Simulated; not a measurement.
Input file:

```yaml
crystal:
  periodic: [false, false, false]
  atoms:
    - {symbol: Al, position_ang: [0.000000, -0.112718, 1.068961]}
    - {symbol: B, position_ang: [0.000000, 0.026926, -1.950247]}
    - {symbol: N, position_ang: [0.000000, 0.108910, -0.695431]}
    - {symbol: H, position_ang: [0.000000, 1.215105, 1.966973]}
basis:
  gaussian: {orbitals: cc-pVDZ}
total_charge: 1
magnetization: {spin_polarized: true, initial_magnetization: 3}
correlation: {method: mp2, electrons: outside_noble_gas}
accuracy: high
scf: {lower_state_search: full}
```

```sh
$ dft run in.yaml --threads 1 --pin off --events-out ev --progress --plain --max-ram 2393MiB
```

Output:

```
1065 factors; integrals over basis functions are off by at most 3.0e-9 eV
mean field evaluation 1: about -8727.9718 eV, gradient 4.9e1 eV
mean field evaluation 2: about -8728.0596 eV, gradient 4.9e1 eV
mean field evaluation 4: about -8739.8309 eV, gradient 4.9e0 eV
mean field evaluation 8: about -8740.3581 eV, gradient 1.7e0 eV
mean field evaluation 16: about -8741.4343 eV, gradient 5.3e-2 eV
mean field evaluation 32: about -8741.3076 eV, gradient 8.9e-4 eV
mean field evaluation 64: about -8741.3823 eV, gradient 2.0e-1 eV
mean field evaluation 96: about -8732.6937 eV, gradient 2.9e1 eV
mean field evaluation 128: about -8735.9492 eV, gradient 9.9e0 eV
mean field evaluation 160: about -8740.0780 eV, gradient 1.1e0 eV
mean field evaluation 192: about -8740.1762 eV, gradient 2.5e-7 eV
mean field evaluation 224: about -8740.6548 eV, gradient 4.3e0 eV
mean field evaluation 256: about -8741.4343 eV, gradient 2.3e-6 eV
mean field evaluation 288: about -8741.3042 eV, gradient 3.2e-1 eV
mean field -8741.43434031 eV, -321.2417868493 hartree, gradient 2.8e-8 eV, S^2 3.761991; 16 other end points of the search recorded, 0 dependent functions left out
7 core orbitals not correlated: weight in the atoms' cores, before any rotation towards them, 1.000 or more for the frozen orbitals, at most 0.000 for the correlated occupied ones
reference -8741.43434031 eV, -321.2417868493 hartree; 7, 4 occupied and 37, 40 virtual orbitals, 1065 factors
second order -5.29376930 eV of doubles, -0.00000000 eV of singles
Total energy: -8746.72810961 eV, -321.4363292830 hartree
```

Ran on 1 thread of AMD EPYC, shared host: 11 s wall, 0.15 GiB peak host memory.
